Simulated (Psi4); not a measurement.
**C3H2O (2-cyclopropen-1-one): wB97X-V/def2-SVPD**

Aim: the vertical singlet–triplet gap of C3H2O (2-cyclopropen-1-one) at wB97X-V/def2-SVPD, from 2 runs. 

The calculation is run with Psi4 1.11.

1 further run of the same task is left out (set aside as unsound or not needed).

**1. Starting point**

C3H2O has 6 atoms, charge 0, and is taken as a singlet. As SMILES, `O=c1cc1`. The shape is that of a PBE0-D4/def2-TZVP optimisation.

Bond lengths: O1–C2 1.196 Å, C2–C3 1.424 Å, C2–C4 1.424 Å, C3–C4 1.339 Å, C3–H5 1.083 Å, C4–H6 1.083 Å. Angles: O1–C2–C3 152.0°, O1–C2–C4 152.0°, C3–C2–C4 56.1°, C2–C3–C4 62.0°, C2–C4–C3 62.0°, C2–C3–H5 154.0°, C4–C3–H5 144.1°, C2–C4–H6 154.0°, C3–C4–H6 144.1°.

**2. A single-point energy at wB97X-V/def2-SVPD**

File c3h2o.py:

```python
import psi4

psi4.set_memory('2200 MB')
psi4.set_num_threads(1)
psi4.core.set_output_file('run.log', False)

m = psi4.geometry("""
0 1
O
C 1 1.196452
C 2 1.423815 1 151.95792
C 3 1.338765 2 61.95721 1 -179.99888
H 3 1.082711 4 144.0785 2 179.99963
H 4 1.082709 3 144.07581 5 -0.00233
units angstrom
symmetry c1
""")

psi4.set_options({
    'basis': 'def2-SVPD',
    'reference': 'rks',
    'puream': True,
    'e_convergence': 1e-09,
    'd_convergence': 1e-08,
    'scf_type': 'pk',
    'dft_radial_points': 99,
    'dft_spherical_points': 590,
})

E = psi4.energy("wb97x-v", molecule=m)
print(f'wb97x-v energy: {E:.10f} Eh')
for k, v in sorted(psi4.core.scalar_variables().items()):
    print(f'{k:45s} {v:18.10f}')
```

The run is started by

```
$ python c3h2o.py
```

run.log:

```text
[...]
  Running in c1 symmetry.
[...]
  Nuclear repulsion =   96.039461330785684
[...]
  Multiplicity = 1
[...]
  Nalpha       = 14
  Nbeta        = 14
[...]
    Number of basis functions: 99
[...]
   @RKS iter   1:  -190.33055473094166   -3.68030e-01   5.49917e-03 DIIS/ADIIS
[...]
   @RKS iter  11:  -190.45553251236183   -3.80851e-12   3.30430e-09 DIIS
[...]
    Orbital Energies [Eh]
    ---------------------
    Doubly Occupied:
       1A    -19.208824     2A    -10.400021     3A    -10.350025
       4A    -10.349150     5A     -1.165435     6A     -1.055573
       7A     -0.727141     8A     -0.707998     9A     -0.585666
      10A     -0.556111    11A     -0.546649    12A     -0.504056
      13A     -0.409108    14A     -0.348158
[...]
  @RKS Final Energy:  -190.45553251236183
   => Energetics <=
    Nuclear Repulsion Energy =             96.0394613307856844
    One-Electron Energy =                -447.2637637891508575
    Two-Electron Energy =                 178.4743691606271625
    DFT Exchange-Correlation Energy =     -17.8183992338760433
    Empirical Dispersion Energy =           0.0000000000000000
    VV10 Nonlocal Energy =                  0.1128000192522382
    Total Energy =                       -190.4555325123618275
[...]
 Multipole Moments:
 ------------------------------------------------------------------------------------
     Multipole            Electronic (a.u.)      Nuclear  (a.u.)        Total (a.u.)
 ------------------------------------------------------------------------------------
 L = 1.  Multiply by 2.5417464519 to convert [e a0] to [Debye]
 Dipole X            :          0.0000237           -0.0000376           -0.0000140
 Dipole Y            :         -0.0000066            0.0000040           -0.0000026
 Dipole Z            :         -1.2671005            3.0250634            1.7579629
 Magnitude           :                                                    1.7579629
[...]
```

Standard output:

```text
wb97x-v energy: -190.4555325124 Eh
CURRENT ENERGY                                   -190.4555325124
CURRENT REFERENCE ENERGY                         -190.4555325124
DD SOLVATION ENERGY                                 0.0000000000
DFT FUNCTIONAL TOTAL ENERGY                      -190.4555325124
DFT TOTAL ENERGY                                 -190.4555325124
DFT VV10 ENERGY                                     0.1128000193
DFT XC ENERGY                                     -17.8183992339
GRID ELECTRONS ALPHA                               14.0000000253
GRID ELECTRONS BETA                                14.0000000253
GRID ELECTRONS TOTAL                               28.0000000505
NUCLEAR REPULSION ENERGY                           96.0394613308
ONE-ELECTRON ENERGY                              -447.2637637892
PCM POLARIZATION ENERGY                             0.0000000000
PE ENERGY                                           0.0000000000
SCF ITERATION ENERGY                             -190.4555325124
SCF ITERATIONS                                     11.0000000000
SCF TOTAL ENERGY                                 -190.4555325124
TWO-ELECTRON ENERGY                               178.4743691606
XC GRID RADIAL POINTS                              99.0000000000
XC GRID SPHERICAL POINTS                          590.0000000000
XC GRID TOTAL POINTS                           336977.0000000000
```

It took 71 s on 1 thread of AMD EPYC 9B14 (Zen 4), shared host; peak memory 0.96 GiB.

**3. The triplet, same level**

File c3h2o.in:

```
memory 2.2 GB

molecule molecule1 {
  0 3
  O
  C 1 R2
  C 2 R3 1 A3
  C 3 R4 2 A4 1 D4
  H 3 R5 4 A5 2 D5
  H 4 R6 3 A6 5 D6

  R2 = 1.196452
  R3 = 1.423815
  A3 = 151.95792
  R4 = 1.338765
  A4 = 61.95721
  D4 = -179.99888
  R5 = 1.082711
  A5 = 144.0785
  D5 = 179.99963
  R6 = 1.082709
  A6 = 144.07581
  D6 = -0.00233
  symmetry c1
  no_reorient
  no_com
}

set {
  basis                def2-SVPD
  reference            uks
  puream               true
  e_convergence        1e-09
  d_convergence        1e-08
  scf_type             pk
  dft_radial_points    99
  dft_spherical_points 590
  maxiter              100
}

energy_value = energy("wb97x-v")
```

The run is started by

```
$ psi4 -n 1 c3h2o.in c3h2o.out
```

c3h2o.out:

```text
[...]
  Running in c1 symmetry.
[...]
  Nuclear repulsion =   96.039461330785656
[...]
  Multiplicity = 3
[...]
  Nalpha       = 15
  Nbeta        = 13
[...]
    Number of basis functions: 99
[...]
   @UKS iter   1:  -190.20944852712026   -2.46924e-01   4.57453e-03 ADIIS/DIIS
[...]
   @UKS iter  14:  -190.31067845240463   -2.64322e-12   7.13027e-09 DIIS
[...]
   @S^2 Observed:                2.019477107E+00
[...]
    Orbital Energies [Eh]
    ---------------------
    Alpha Occupied:
       1A    -19.333299     2A    -10.439169     3A    -10.317343
       4A    -10.316598     5A     -1.263830     6A     -1.066314
       7A     -0.729746     8A     -0.700643     9A     -0.660029
      10A     -0.615325    11A     -0.605997    12A     -0.505992
      13A     -0.460864    14A     -0.427954    15A     -0.209782
    Alpha Virtual:
      16A      0.087789    17A      0.090317    18A      0.106580
      19A      0.111339    20A      0.156912    21A      0.162657
      22A      0.164102    23A      0.198271    24A      0.239216
      25A      0.243973    26A      0.262958    27A      0.282154
[...]
  @UKS Final Energy:  -190.31067845240463
   => Energetics <=
    Nuclear Repulsion Energy =             96.0394613307856559
    One-Electron Energy =                -446.4926398921214741
    Two-Electron Energy =                 177.8183792649796544
    DFT Exchange-Correlation Energy =     -17.7883984985123504
    Empirical Dispersion Energy =           0.0000000000000000
    VV10 Nonlocal Energy =                  0.1125193424638646
    Total Energy =                       -190.3106784524046304
[...]
 Multipole Moments:
 ------------------------------------------------------------------------------------
     Multipole            Electronic (a.u.)      Nuclear  (a.u.)        Total (a.u.)
 ------------------------------------------------------------------------------------
 L = 1.  Multiply by 2.5417464519 to convert [e a0] to [Debye]
 Dipole X            :          0.0000267           -0.0000376           -0.0000110
 Dipole Y            :         -0.0000184            0.0000040           -0.0000144
 Dipole Z            :         -2.5322286            3.0250634            0.4928349
 Magnitude           :                                                    0.4928349
[...]
```

It took 1.7 min on 1 thread of AMD EPYC 9B14 (Zen 4), shared host; peak memory 0.96 GiB.

**4. What came out**

Level: wB97X-V/def2-SVPD.

| quantity | value |
| --- | --- |
| singlet: total energy | -190.45553 Eh |
| singlet: dipole moment | 4.47 D |
| singlet: HOMO energy | -9.47 eV |
| singlet: LUMO energy | 1.09 eV |
| singlet: HOMO–LUMO gap | 10.57 eV |
| triplet: total energy | -190.31068 Eh |
| triplet: dipole moment | 1.25 D |
| triplet: HOMO energy (highest over α and β) | -5.71 eV |
| triplet: LUMO energy (lowest over α and β) | -2.88 eV |
| triplet: ⟨S²⟩ | 2.019 |
| vertical energy of the triplet above the singlet | 3.942 eV |

In words: At this shape the triplet lies 3.94 eV (91 kcal/mol) above the singlet.
